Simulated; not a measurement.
The input, for the program:

```yaml
crystal:
  periodic: [false, false, false]
  atoms:
    - {symbol: Cl, position_ang: [0.000000, -0.422560, 2.298070]}
    - {symbol: Si, position_ang: [0.000000, 0.938299, 0.726778]}
    - {symbol: Ge, position_ang: [0.000000, -0.156547, -1.402607]}
basis:
  gaussian: {orbitals: STO-3G}
total_charge: 1
magnetization: {spin_polarized: false, initial_magnetization: 4}
hamiltonian: {xc: hf, pseudopotentials: {relativity: scalar}}
accuracy: high
output: {forces: true, orbitals: {seedname: orbitals}}
```

```sh
$ dft run in.yaml --threads 1 --pin off --events-out ev --progress --plain --max-ram 2393MiB
```

Log:

```
550 factors; integrals over basis functions are off by at most 5.0e-9 eV
mean field evaluation 1: about -76461.3296 eV, gradient 1.4e1 eV
mean field evaluation 2: about -76461.3759 eV, gradient 1.4e1 eV
mean field evaluation 4: about -76463.5444 eV, gradient 2.6e0 eV
mean field evaluation 8: about -76463.7098 eV, gradient 7.5e-2 eV
mean field evaluation 16: about -76463.7081 eV, gradient 3.1e-4 eV
mean field evaluation 32: about -76463.6846 eV, gradient 8.9e-1 eV
mean field evaluation 64: about -76462.4577 eV, gradient 5.7e0 eV
mean field evaluation 96: about -76463.7081 eV, gradient 9.9e-2 eV
mean field evaluation 128: about -76450.3976 eV, gradient 9.6e0 eV
mean field -76463.73162292 eV, -2809.9903081635 hartree, gradient 2.0e-8 eV, S^2 6.000000; 6 other end points of the search recorded, 0 dependent functions left out
the calculation of the forces begins
reference -76463.73162292 eV, -2809.9903081635 hartree; 33, 29 occupied and 3, 7 virtual orbitals, 550 factors
Total energy: -76463.73162292 eV, -2809.9903081635 hartree
Relativity: scalar
Atom 0 at     0.000000    -0.422560     2.298070 Å, force    -0.000000     0.543750    -0.308673 eV/Å
Atom 1 at     0.000000     0.938299     0.726778 Å, force     0.000000    -1.949206    -2.028118 eV/Å
Atom 2 at     0.000000    -0.156547    -1.402607 Å, force     0.000000     1.405456     2.336791 eV/Å
Dipole moment:     0.000000     0.730667    -0.474591 e Å
```

Forces (eV/Å):
```
Cl   0.000  0.544 -0.309
Si   0.000 -1.949 -2.028
Ge   0.000  1.405  2.337
```

Ran on 1 thread of Arm Neoverse V2, shared host: 1.8 s wall, 0.1 GiB peak host memory.
